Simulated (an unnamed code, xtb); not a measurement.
Molecule: C3H4, charge 0, multiplicity 3. SMILES of the parent species: C#CC
Structure (B3LYP-D3(BJ)/def2-TZVP (unnamed code) minimum search):
```
C
H 1 1.0929
H 1 1.0929 2 108.57
H 1 1.1014 2 107.81 3 -116.53
C 1 1.4715 2 111.28 4 -120.67
C 5 1.3240 1 131.35 2 119.39
H 6 1.0940 5 128.69 1 0.00
```
Charge 0, spin multiplicity 3.

Harmonic wavenumbers from GFN2-xTB (xtb, at its own minimum), cm⁻¹: 130, 382, 550, 886, 945, 971, 1024, 1337, 1425, 1428, 1750, 2814, 2887, 2995, 2999.

**Question.** Give the harmonic wavenumbers at B3LYP-D3(BJ)/def2-TZVP (unnamed code, finite differences of forces, unscaled).

**Answer.** 215, 371, 614, 899, 955, 994, 1077, 1374, 1435, 1459, 1707, 2950, 3036, 3049, 3081 cm⁻¹. Zero-point energy 33.2 kcal/mol.

**Question.** From these and the geometry, give the ideal-gas thermochemistry at 298.15 K and 1 atm (rigid rotor, harmonic oscillator).

**Answer.** Point group Cs, rotational symmetry number 1. Rotational constants 68.46, 9.886, 9.134 GHz. S(trans) 36.99, S(rot) 21.48, S(vib) 3.97, S(elec, spin only) 2.18, S 64.6 cal/(mol K). H(298) - H(0) 3.13 kcal/mol; G - E(el) 17.1 kcal/mol.
